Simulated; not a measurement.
Input file:

```yaml
crystal:
  periodic: [false, false, false]
  atoms:
    - {symbol: Ga, position_ang: [-0.015433, -0.009008, 1.862187]}
    - {symbol: C, position_ang: [-0.016266, -0.025151, -0.337300]}
    - {symbol: O, position_ang: [0.031698, 0.034159, -1.524887]}
basis:
  gaussian: {orbitals: cc-pVDZ}
magnetization: {spin_polarized: true, initial_magnetization: 1}
hamiltonian: {xc: hf}
output: {orbitals: {seedname: orbitals}}
```

```sh
$ dft run in.yaml --threads 1 --pin off --events-out ev --progress --plain --max-ram 2393MiB
```

Problem. Roughly how long does this take on 1 thread of Intel Xeon Platinum 8259CL, shared host, and how much host memory?

Solution. 7 s wall and 0.17 GiB.

```
586 factors; integrals over basis functions are off by at most 1.2e-3 eV
mean field evaluation 1: about -55398.2080 eV, gradient 1.9e1 eV
mean field evaluation 2: about -55398.2129 eV, gradient 1.9e1 eV
mean field evaluation 4: about -55399.9966 eV, gradient 2.1e0 eV
mean field evaluation 8: about -55400.0777 eV, gradient 2.2e-1 eV
mean field evaluation 16: about -55400.0824 eV, gradient 3.5e-1 eV
mean field evaluation 32: about -55400.0844 eV, gradient 9.8e-3 eV
mean field evaluation 64: about -55400.0841 eV, gradient 1.5e-3 eV
mean field evaluation 96: about -55399.8262 eV, gradient 1.6e0 eV
mean field evaluation 128: about -55391.8845 eV, gradient 2.3e1 eV
mean field evaluation 160: about -55400.0837 eV, gradient 6.4e-4 eV
mean field evaluation 192: about -55400.0837 eV, gradient 1.3e-4 eV
mean field -55400.08455972 eV, -2035.9155560436 hartree, gradient 8.0e-6 eV, S^2 0.765543; 2 other end points of the search recorded, 0 dependent functions left out
reference -55400.08455972 eV, -2035.9155560436 hartree; 23, 22 occupied and 32, 33 virtual orbitals, 586 factors
Total energy: -55400.08455972 eV, -2035.9155560436 hartree
```
